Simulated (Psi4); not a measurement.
**NSF3 (thiazyl trifluoride): M06-L/def2-SVPD**

Aim: the energy change on altering one bond length of NSF3 (thiazyl trifluoride) at M06-L/def2-SVPD, from 2 runs. 

The results are computed with Psi4 1.11.

18 further runs of the same task are left out: 18 that didn't finish. Runs told in other sessions of the task aren't counted.

## Step 1: The system as given

The species is NSF3 (5 atoms), meant as a singlet with charge 0. SMILES: `N#S(F)(F)F`. The shape is that of a PBE0-D4/def2-TZVP optimisation.

Bond lengths: N1–S2 1.409 Å, S2–F3 1.555 Å, S2–F4 1.555 Å, S2–F5 1.555 Å. Angles: N1–S2–F3 122.6°, N1–S2–F4 122.6°, N1–S2–F5 122.6°, F3–S2–F4 93.7°, F3–S2–F5 93.7°, F4–S2–F5 93.7°.

## Step 2: Energy and forces at M06-L/def2-SVPD

f3ns.inp

```
memory 2200 mb

molecule mol {
  0 1
  N     -0.349630    -0.004150     1.591380
  S     -0.047340    -0.000560     0.215490
  F      1.023370    -0.939300    -0.408980
  F     -1.108620    -0.317610    -0.875740
  F      0.482210     1.261610    -0.522150
  symmetry c1
  no_reorient
  no_com
}

set {
  puream               true
  e_convergence        1e-09
  d_convergence        1e-08
  scf_type             pk
  dft_radial_points    99
  dft_spherical_points 590
}

energy_value, wavefunction = gradient("m06-l/def2-SVPD", return_wfn=True)
oeprop(wavefunction, "LOWDIN_CHARGES", "WIBERG_LOWDIN_INDICES", "MULLIKEN_CHARGES", title="M06-L")
print_variables()
```

Started as:

```sh
$ psi4 f3ns.inp f3ns.out -n 1
```

f3ns.out:

```text
[...]
  Running in c1 symmetry.
[...]
  Nuclear repulsion =  284.226728899419868
[...]
  Multiplicity = 1
[...]
  Nalpha       = 25
  Nbeta        = 25
[...]
    Number of basis functions: 116
[...]
   @RKS iter   1:  -751.55977924367687    7.11279e-01   7.87335e-03 ADIIS/DIIS
[...]
   @RKS iter  12:  -751.90271602940857   -7.16227e-12   5.27370e-09 DIIS
[...]
    Orbital Energies [Eh]
    ---------------------
    Doubly Occupied:
       1A    -88.829908     2A    -24.606782     3A    -24.606714
       4A    -24.606696     5A    -14.219526     6A     -8.188351
       7A     -6.100333     8A     -6.100332     9A     -6.098951
      10A     -1.339705    11A     -1.255783    12A     -1.255774
      13A     -0.942460    14A     -0.713784    15A     -0.614685
      16A     -0.614679    17A     -0.523295    18A     -0.503195
      19A     -0.503184    20A     -0.458689    21A     -0.458680
      22A     -0.442753    23A     -0.378530    24A     -0.320468
      25A     -0.320467
[...]
  @RKS Final Energy:  -751.90271602940857
   => Energetics <=
    Nuclear Repulsion Energy =            284.2267288994198680
    One-Electron Energy =               -1603.4811277062590307
    Two-Electron Energy =                 631.3304669073968398
    DFT Exchange-Correlation Energy =     -63.9787841299661935
    Empirical Dispersion Energy =           0.0000000000000000
    VV10 Nonlocal Energy =                  0.0000000000000000
    Total Energy =                       -751.9027160294085661
[...]
 Multipole Moments:
 ------------------------------------------------------------------------------------
     Multipole            Electronic (a.u.)      Nuclear  (a.u.)        Total (a.u.)
 ------------------------------------------------------------------------------------
 L = 1.  Multiply by 2.5417464519 to convert [e a0] to [Debye]
 Dipole X            :         -0.5403320            0.6950224            0.1546903
 Dipole Y            :         -0.0063384            0.0081069            0.0017686
 Dipole Z            :          2.4597726           -3.1640251           -0.7042525
 Magnitude           :                                                    0.7210436
[...]
  -Total Gradient:
     Atom            X                  Y                   Z
    ------   -----------------  -----------------  -----------------
       1        0.007999580239     0.000093693155    -0.036408940051
       2        0.005990867632     0.000081864923    -0.027339636539
       3       -0.024474881732     0.020946128662     0.017043264110
       4        0.023182262432     0.007007847436     0.027301298981
       5       -0.012570641350    -0.028178437732     0.019518022108
[...]
  Mulliken Charges: (a.u.)
   Center  Symbol    Alpha    Beta     Spin     Total
       1     N     3.66426  3.66426  0.00000 -0.32852
       2     S     7.14390  7.14390  0.00000  1.71220
       3     F     4.73061  4.73061  0.00000 -0.46122
       4     F     4.73062  4.73062  0.00000 -0.46124
       5     F     4.73061  4.73061  0.00000 -0.46122
   Total alpha = 25.00000, Total beta = 25.00000, Total charge =  0.00000
  Lowdin Charges: (a.u.)
   Center  Symbol    Alpha    Beta     Spin     Total
       1     N     3.63801  3.63801  0.00000 -0.27602
[...]
```

Wall time 32 s (1 thread of Intel Xeon 6975P-C (Granite Rapids), shared host); peak memory 0.74 GiB.

## Step 3: The distorted shape

f3ns.dat

```
memory 2200 MB

molecule m {
  0 1
  N     -0.985088    -1.518749     2.476545
  S     -0.682798    -1.515159     1.100655
  F      0.387912    -2.453899     0.476185
  F     -1.744078    -1.832209     0.009425
  F      0.482210     1.261610    -0.522150
  units angstrom
  symmetry c1
}

set {
  reference rks
  puream true
  e_convergence 1e-09
  d_convergence 1e-06
  scf_type pk
  dft_radial_points 99
  dft_spherical_points 590
  level_shift 0.3
  level_shift_cutoff 1e-09
  maxiter 150
}

energy_value, wavefunction = gradient('m06-l/def2-SVPD', return_wfn=True)
oeprop(wavefunction, 'WIBERG_LOWDIN_INDICES', 'DIPOLE', 'LOWDIN_CHARGES', title='M06-L')
print_variables()
```

Started as:

```sh
$ psi4 f3ns.dat f3ns.out -n 1
```

f3ns.out:

```text
[...]
  Running in c1 symmetry.
[...]
  Nuclear repulsion =  236.845827014018795
[...]
  Multiplicity = 1
[...]
  Nalpha       = 25
  Nbeta        = 25
[...]
    Number of basis functions: 116
[...]
   @RKS iter   1:  -751.21459212830075    5.53977e-01   8.68198e-03 DIIS/ADIIS/SHIFT
[...]
   @RKS iter 126:  -751.75454364790664   -8.64020e-10   4.04094e-07 DIIS/SHIFT
[...]
    Orbital Energies [Eh]
    ---------------------
    Doubly Occupied:
       1A    -88.818952     2A    -24.651841     3A    -24.651828
       4A    -24.460501     5A    -14.307079     6A     -8.190063
       7A     -6.103102     8A     -6.103044     9A     -6.096706
      10A     -1.352563    11A     -1.294277    12A     -1.020729
      13A     -1.012027    14A     -0.738705    15A     -0.641485
      16A     -0.589402    17A     -0.551841    18A     -0.514032
      19A     -0.493598    20A     -0.473748    21A     -0.415513
      22A     -0.385685    23A     -0.310660    24A     -0.296191
      25A     -0.296138
[...]
  @RKS Final Energy:  -751.75454364790664
   => Energetics <=
    Nuclear Repulsion Energy =            236.8458270140187949
    One-Electron Energy =               -1509.0086993183535924
    Two-Electron Energy =                 584.1643015989709511
    DFT Exchange-Correlation Energy =     -63.7559729425428472
    Empirical Dispersion Energy =           0.0000000000000000
    VV10 Nonlocal Energy =                  0.0000000000000000
    Total Energy =                       -751.7545436479066439
[...]
  -Total Gradient:
     Atom            X                  Y                   Z
    ------   -----------------  -----------------  -----------------
       1        0.018466404871    -0.000503720850    -0.085019147912
       2       -0.023502235749    -0.046328505162     0.045647120555
       3       -0.027988032664     0.023770377026     0.017647018235
       4        0.026833504666     0.007783828011     0.029650223966
       5        0.006320697345     0.015420554721    -0.008331202412
[...]
 Multipole Moments:
 ------------------------------------------------------------------------------------
     Multipole            Electronic (a.u.)      Nuclear  (a.u.)        Total (a.u.)
 ------------------------------------------------------------------------------------
 L = 1.  Multiply by 2.5417464519 to convert [e a0] to [Debye]
 Dipole X            :         -0.0281254           -0.6142562           -0.6423816
 Dipole Y            :         -1.1420739           -0.6485826           -1.7906565
 Dipole Z            :         -1.3926203            1.9417754            0.5491551
 Magnitude           :                                                    1.9800697
[...]
```

Run time: 3.5 min. Hardware: 1 thread of Intel Xeon 6975P-C (Granite Rapids), shared host; peak memory 0.74 GiB.

## Step 4: What came out

Level: M06-L/def2-SVPD.

```
                                                         quantity          value
                                        first shape: total energy  -751.90272 Eh
                                       first shape: dipole moment         1.83 D
                                         first shape: HOMO energy       -8.72 eV
                                         first shape: LUMO energy       -2.09 eV
                                       first shape: HOMO–LUMO gap        6.63 eV
                            first shape: largest force on an atom     1.917 eV/Å
                                    distorted shape: total energy  -751.75454 Eh
                                   distorted shape: dipole moment         5.03 D
                                     distorted shape: HOMO energy       -8.06 eV
                        distorted shape: largest force on an atom     4.474 eV/Å
energy change with the S2–F5 bond stretched from 1.555 to 3.421 Å       4.032 eV
```

What this shows: One bond (distorted shape) is far stretched, which a spin-restricted single reference describes badly; a broken-symmetry solution may lie lower. With the S2–F5 bond stretched from 1.555 to 3.421 Å the energy rises by 4.03 eV (389 kJ/mol). The first shape isn't relaxed at this level, so the change isn't measured from a minimum. A restricted reference can't describe the breaking bond well at this length. The largest force (first shape) is 1.92 eV/Å: the shape isn't a stationary point for this species at this level.
